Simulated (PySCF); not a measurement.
Match the calculated data to a structure.

All candidates are C3H3F3.

| technique | computed result |
| --- | --- |
| XPS | C1s 293.5, C1s 293.5, C1s 293.9, F1s 692.6, F1s 693.6, F1s 693.9 eV [ΔSCF SCAN, pcX-2 on the ionised atom, pcseg-1 elsewhere, spin-free X2C] |
| Rotational structure | rotational constants A, B, C: 4.360, 2.910, 1.899 GHz [GFN2-xTB] |
| 13C NMR | chemical shifts (computed TMS as zero) by class: 163.1 (1 C), 153.9 (1 C), 78.8 (1 C) ppm [GIAO PBE0/pcSseg-1] |
| Triplet | lowest triplet excitation (Tamm–Dancoff): 4.11 eV [TDA CAM-B3LYP/def2-SVPD] |
| UV, first state | lowest singlet excitation: 7.04 eV (176 nm, f = 0.322) [TDDFT CAM-B3LYP/def2-SVPD] |
| Couplings | largest of the computed one-bond spin–spin couplings (means over like bonds): 19F–13C -326.9, 19F–13C -321.0, 19F–13C -230.7, 13C–1H +208.6, 13C–1H +158.4 (×2), 13C–13C +123.9, 13C–13C +61.9 Hz [B3LYP/pcJ-1] |

Electronic properties: PySCF, gas phase, density fitting. Levels stand in brackets. One conformer (not necessarily the lowest) at the GFN2-xTB geometry, without solvent, vibrations or thermal averaging. Each NMR value is the plain mean over a class of atoms that symmetry, rotation or inversion makes alike.

Question: Which candidate is it?
A. `FCC=C(F)F`
B. `C=CC(F)(F)F`
C. `F/C=C\C(F)F`
D. `F/C=C(/F)CF`
E. `C=C(F)C(F)F`

Answer: D. It is `F/C=C(/F)CF`. Numbering: `[F:1]/[CH:2]=[C:3](/[F:4])[CH2:5][F:6]`. Its formula, C3H3F3, gives 1 degree of unsaturation: 0 rings and 1 π bond in the structure found. 3 carbons fall into 3 classes; from least to most shielded: vinylic C–F carbon [C3] (163.1 ppm), vinylic C–F carbon [C2] (153.9 ppm), sp3 C–F carbon [C5] (78.8 ppm). The couplings run between: -326.9 Hz, vinyl fluorine [F1] and vinylic C–F carbon [C2]; -321.0 Hz, vinyl fluorine [F4] and vinylic C–F carbon [C3]; -230.7 Hz, alkyl fluorine [F6] and sp3 C–F carbon [C5]; +208.6 Hz, vinylic C–F carbon [C2] and its hydrogen; +158.4 Hz, sp3 C–F carbon [C5] and its hydrogen (with 1 like pair); +123.9 Hz, vinylic C–F carbon [C2] and vinylic C–F carbon [C3]; +61.9 Hz, vinylic C–F carbon [C3] and sp3 C–F carbon [C5]. The core levels belong to: C1s 293.5 eV, vinylic C–F carbon [C2]; C1s 293.5 eV, vinylic C–F carbon [C3]; C1s 293.9 eV, sp3 C–F carbon [C5]; F1s 692.6 eV, alkyl fluorine [F6]; F1s 693.6 eV, vinyl fluorine [F4]; F1s 693.9 eV, vinyl fluorine [F1]. The optimised geometry has point group C1 and is an asymmetric top.

The others, at the same levels:
- `FCC=C(F)F` fails: its computed 13C shifts are 169.2 (1 C), 84.3 (1 C), 79.3 (1 C) ppm, core binding energies are C1s 291.4, C1s 293.7, C1s 295.8, F1s 692.6, F1s 694.3, F1s 694.4 eV and lowest singlet excitation is 7.28 eV (170 nm, f = 0.025) (against 7.04 eV).
- `F/C=C\C(F)F` fails: its computed 13C shifts are 163.2 (1 C), 115.2 (1 C), 115.2 (1 C) ppm, core binding energies are C1s 291.4, C1s 293.8, C1s 296.0, F1s 693.2 (×2), F1s 693.9 eV and lowest singlet excitation is 7.57 eV (164 nm, f = 0.378) (against 7.04 eV).
- `C=CC(F)(F)F` fails: its computed 13C shifts are 135.8 (1 C), 131.8 (1 C), 131.0 (1 C) ppm, lowest singlet excitation is 7.82 eV (159 nm, f = 0.401) (against 7.04 eV) and lowest triplet excitation (Tamm–Dancoff) is 4.47 eV (against 4.11 eV).
- `C=C(F)C(F)F` fails: its computed 13C shifts are 173.9 (1 C), 117.6 (1 C), 103.0 (1 C) ppm, core binding energies are C1s 291.2, C1s 293.7, C1s 296.3, F1s 693.6 (×2), F1s 693.7 eV and lowest singlet excitation is 7.24 eV (171 nm, f = 0.307) (against 7.04 eV).

Each candidate is one conformer, not necessarily the lowest. Dipoles, sizes and rotational constants follow the conformer. The torsions of the flexible species, by atom-mapped SMILES:
- `[F:1]/[CH:2]=[C:3](/[F:4])[CH2:5][F:6]`: C2–C3–C5–F6 95°
- `[F:1][CH2:2][CH:3]=[C:4]([F:5])[F:6]`: F1–C2–C3–C4 134°
- `[F:1]/[CH:2]=[CH:3]\[CH:4]([F:5])[F:6]`: C2–C3–C4–F5 -122°
- `[CH2:1]=[CH:2][C:3]([F:4])([F:5])[F:6]`: C1–C2–C3–F4 0°
- `[CH2:1]=[C:2]([F:3])[CH:4]([F:5])[F:6]`: C1–C2–C4–F5 53°

One-bond C–F couplings are unscaled; at this level they come out some 30 % too large in size.

Time and hardware: 15 timed runs behind this (inputs of 9 atoms) took 7.9 to 65 s of wall time each (median 31 s), on one thread of various Arm Neoverse and Intel Xeon processors (where recorded). For example: PBE0/pcSseg-1 NMR shielding (5 runs), 7.9 to 45 s each; TDDFT CAM-B3LYP/def2-SVPD (5 runs), 14 to 34 s each; B3LYP/pcJ-1 indirect spin-spin coupling, 61 s. Each time covers all that its run computed. Some hosts were shared with other jobs.
